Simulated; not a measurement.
The gradient vanishes at this geometry of OH2 (point group D∞h).

```xyz
3

O      0.0000     0.0000     0.0000
H      0.0000     0.0000     0.9373
H      0.0000     0.0000    -0.9373
```
Charge 0, spin multiplicity 1.

Minimum or saddle, according to r2SCAN/cc-pVDZ, restricted as run?

Saddle of order 2, 1608i, 1608i cm⁻¹. Harmonic wavenumbers (cm⁻¹): 1608i, 1608i, 4087, 4475. The lowest imaginary mode moves mainly H2, H3. Stepping along it and relaxing lowers the energy by 1.44 eV: the bonds are kept, in a shape that is bent, 102° (that point against this one: sorted bond angles differing by up to 78°), and the point group is then C2v (minimum).
